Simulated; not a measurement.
A nudged elastic band was laid between two geometries of CH6Si (8 atoms, charge 0, multiplicity 1).

Method: RKS PBE0-D4/def2-SVP.

```json
{"movable images": "9", "climbing image": "yes", "spring": "5.0 eV/Å²", "optimiser": "quadratic models (default)", "start path": "through a guess of the saddle point", "force threshold": "0.05 eV/Å", "iteration limit": "60", "end points": "relaxed"}
```

Initial state:

```xyz
8
Properties=species:S:1:pos:R:3
Si 0.179 -0.033 0.135
H 0.574 -0.276 1.557
H 1.423 0.214 -0.659
H -0.659 1.205 0.087
C -0.769 -1.502 -0.553
H -1.671 -1.702 0.046
H -1.083 -1.315 -1.591
H -0.146 -2.410 -0.543
```

Final state:

```xyz
8
Properties=species:S:1:pos:R:3
Si 0.260 0.145 -0.754
H 0.621 -0.041 1.090
H 1.326 -0.078 0.668
H -0.652 1.062 0.062
C -0.753 -1.482 -0.621
H -1.263 -1.685 0.331
H -1.541 -1.383 -1.391
H -0.151 -2.358 -0.906
```

**Question.** Which bonds break or form, and what moves?

**Answer.** Bonds formed: H2–H3. CH6Si becomes CH4Si + H2.

**Question.** Give the energies along the band, and the barrier.

**Answer.** The run converged. The highest image is number 8 of 0 to 10, 255.1 kJ/mol above the first end and 16.6 kJ/mol above the last; the last end lies 238.5 kJ/mol above the first. A vibrational analysis at the climbing image gives one clearly imaginary mode, 1002i cm⁻¹: a first-order saddle point.

| image | path coordinate (Å) | energy (kJ/mol) | H2–H3 (Å) |
| --- | --- | --- | --- |
| 0 | 0.00 | 0.0 | 2.42 |
| 1 | 0.21 | 0.7 | 2.42 |
| 2 | 0.42 | 5.9 | 2.34 |
| 3 | 0.64 | 23.1 | 2.18 |
| 4 | 0.85 | 58.9 | 1.98 |
| 5 | 1.06 | 114.6 | 1.75 |
| 6 | 1.28 | 180.8 | 1.53 |
| 7 | 1.49 | 235.1 | 1.31 |
| 8 | 1.71 | 255.1 | 1.09 |
| 9 | 2.15 | 239.0 | 0.83 |
| 10 | 2.60 | 238.5 | 0.82 |

**Question.** What is the geometry of the highest image?

**Answer.** 
```xyz
8
Properties=species:S:1:pos:R:3
Si 0.128 0.166 -0.510
H 0.703 -0.193 1.025
H 1.456 -0.005 0.266
H -0.628 1.182 0.295
C -0.817 -1.486 -0.612
H -1.541 -1.639 0.199
H -1.355 -1.525 -1.572
H -0.099 -2.321 -0.613
```

**Question.** What are the harmonic wavenumbers there?

**Answer.** 1002i, 144, 500, 609, 676, 740, 846, 918, 1044, 1262, 1428, 1446, 1660, 2104, 2200, 3065, 3163, 3185 cm⁻¹.

The band took 13 iterations and about 90 core-seconds.

The run took 89 s on 1 thread of Intel(R) Xeon(R) 6975P-C (Granite Rapids), with other jobs on the host, peak memory 0.12 GiB.
